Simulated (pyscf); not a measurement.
**Substitution at C: `[CH3]` [doublet] + `[CH3]` [doublet] → `[CH2][CH3]` [doublet] + `[H]` [doublet]**

Gas phase, triplet surface, charge 0. Bonds broken: C6–H7. Bonds formed: C1–C6. Single points on ωB97X-D3(BJ)/def2-SVP structures (PySCF, gas phase). Correlated levels are frozen-core, on RHF or UHF. ΔMP2 is the change of the MP2 total energy from the triple- to the quadruple-zeta basis.

Transition state (Å):

```xyz
8

C      0.6210    -0.8218     0.2424
H     -0.0033     1.0474     0.8610
H      0.9212    -1.7842     0.6838
H     -0.0349    -0.9916    -0.6270
H      1.4965    -0.2255    -0.0564
C     -0.3315     0.0743     1.3785
H     -1.0321     0.6863     2.1146
H     -0.6760    -0.9154     1.8510
```

One imaginary mode, 710i cm⁻¹; descent along it reached the two sides named.

| bond | change | reactant side (Å) | saddle | product side |
|---|---|---|---|---|
| C6–H7 | breaks | 1.092 | 1.186 | 3.9 |
| C1–C6 | forms | 3.8 | 1.732 | 1.490 |

Electronic energies relative to the separated reactants (kcal/mol):

| level | barrier | reaction energy | reverse barrier |
|---|---|---|---|
| ωB97X-D3(BJ)/def2-TZVP | 61.4 | +9.1 | 52.3 |
| PBE/def2-TZVP | 49.9 | +7.6 | 42.3 |
| r²SCAN/def2-TZVP | 57.7 | +13.7 | 44.1 |
| B3LYP-D3(BJ)/def2-TZVP | 59.3 | +13.0 | 46.3 |
| PBE0-D3(BJ)/def2-TZVP | 56.3 | +8.5 | 47.8 |
| M06-2X/def2-TZVP | 61.5 | +9.4 | 52.1 |
| ωB97M-D3(BJ)/def2-TZVP | 60.5 | +10.3 | 50.2 |
| HF/def2-TZVP | 91.9 | +16.8 | 75.1 |
| MP2/def2-QZVPP | 62.7 | +7.7 | 55.0 |
| CCSD/def2-TZVPP | 67.9 | +13.9 | 54.0 |
| CCSD(T)/def2-TZVPP | 64.5 | +12.3 | 52.2 |
| CCSD(T)/def2-TZVPP + ΔMP2(QZVPP) | 63.4 | +12.1 | 51.3 |

With CCSD(T)/def2-TZVPP + ΔMP2(QZVPP) energies and thermal terms (ideal gas, 1 atm, RRHO with modes under 100 cm⁻¹ raised to 100, one conformer, R ln 2 for chiral ones without a mode under 150 cm⁻¹), in kcal/mol:

```csv
T (K),ΔH‡,ΔG‡,ΔH,ΔG
298,62.6,71.5,+11.7,+13.1
600,62.0,80.8,+11.9,+14.5
900,62.3,90.2,+12.7,+15.7
1200,63.0,99.4,+13.7,+16.5
```

The same reactants have a lower exit, to CH₄ + CH₂ [triplet] (barrier +16.0 kcal/mol at ωB97M-D3(BJ)/def2-TZVP, against +60.5 kcal/mol here). CH₃• + CH₃• also meet on a surface of lower spin, which isn't treated here. •H₂C–CH₃ + H• also meet on a surface of lower spin, which isn't treated here. This is the saddle that the search found; another between the same sides may lie lower. The angle at the attacked C is 177°. The CCSD(T) − MP2 part came from the unnamed code, without density fitting, on the same reference.
